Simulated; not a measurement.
## Relaxing BeIr

Method: DFT PBE, scalar-relativistic, plane waves, PAW. Cutoff 420 eV, Γ-centred k mesh, Gaussian smearing, no spin polarisation in the final step.

The start puts BeIr on the CuPt (L1_1) structure type (R-3m, No. 166), with Be in place of Cu, Ir in place of Pt, at a guessed volume.

```
Be Ir
1.0
     1.22667    0.70822    3.90718
    -1.22667    0.70822    3.90718
     0.00000   -1.41644    3.90718
Be Ir
1 1
Direct
  0.00000 0.00000 0.00000
  0.50000 0.50000 0.50000
```

Cell and atoms relax at zero pressure; the relaxation can't lower the symmetry of the start. After a coarse first stage the cell is made exact in the group found at 0.06 Å.

Energies over the elements count from the elements' standard structures at the same level, with no empirical corrections.

**Question.** What does it relax into?

**Answer.** It keeps R-3m (No. 166). The result has the CuPt (L1_1) structure. Conventional cell: a = 2.745 Å, c = 10.747 Å. Be is coordinated by 6 Ir at 2.39 Å and 6 Be at 2.74 Å; Ir is coordinated by 6 Be at 2.39 Å and 6 Ir at 2.74 Å.

Space group R-3m:H (No. 166). a = 2.745 Å, b = 2.745 Å, c = 10.747 Å, α = 90.00°, β = 90.00°, γ = 120.00°
| atom | site | symmetry | x | y | z |
| --- | --- | --- | --- | --- | --- |
| Be | 3a | -3m | 0.0000 | 0.0000 | 0.0000 |
| Ir | 3b | -3m | 0.6667 | 0.3333 | 0.8333 |

**Question.** What are its volume, energy, density and gap?

**Answer.** The volume per atom is 11.69 Å³, the density is 14.30 g/cm³ and the energy over the elements is -0.35 eV/atom. The gap on the 24×24×24 mesh is 0 eV (a metal).

The final run used a 24×24×24 mesh on its 2-atom cell and 0.10 eV smearing. The k mesh leaves about 4 meV/atom of noise in metals. Spin–orbit coupling is left out. Symmetry constrained the relaxation, so the result can be a saddle point. The steps took roughly 2.8 core-minutes in all.